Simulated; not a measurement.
in.yaml

```yaml
crystal:
  periodic: [false, false, false]
  atoms:
    - {symbol: Ge, position_ang: [-1.191943, -0.008234, 0.002120]}
    - {symbol: As, position_ang: [1.225257, 0.008464, -0.002179]}
    - {symbol: H, position_ang: [-1.734783, 1.432476, 0.005020]}
    - {symbol: H, position_ang: [-1.717585, -0.735786, 1.252999]}
    - {symbol: H, position_ang: [-1.722058, -0.732435, -1.248816]}
basis:
  gaussian: {orbitals: cc-pVTZ}
magnetization: {spin_polarized: true, initial_magnetization: 0}
hamiltonian: {xc: {name: r2SCAN}}
```

```sh
$ dft run in.yaml --threads 1 --pin off --events-out ev --progress --plain --max-ram 4096MiB --backend cpu
```

Log:

```
908 factors; their error is unknown
mean field evaluation 1: about -117406.7771 eV, gradient 1.3e1 eV
mean field evaluation 2: about -117406.4832 eV, gradient 1.3e1 eV
mean field evaluation 4: about -117407.4451 eV, gradient 3.8e0 eV
mean field evaluation 8: about -117407.4855 eV, gradient 2.7e0 eV
mean field evaluation 16: about -117408.7377 eV, gradient 7.5e-3 eV
mean field evaluation 32: about -117408.5207 eV, gradient 4.7e0 eV
mean field evaluation 64: about -117407.5239 eV, gradient 5.1e-2 eV
mean field -117408.73794897 eV, -4314.6915371239 hartree, gradient 9.1e-6 eV, S^2 1.012348; 7 other end points of the search recorded, 0 dependent functions left out
reference -117408.73796229 eV, -4314.6915376131 hartree; 34, 34 occupied and 94, 94 virtual orbitals, 908 factors
Total energy: -117408.73796229 eV, -4314.6915376131 hartree
```

Ran on 1 thread of AMD EPYC 7R13, shared host: 75 s wall, 0.38 GiB peak host memory.
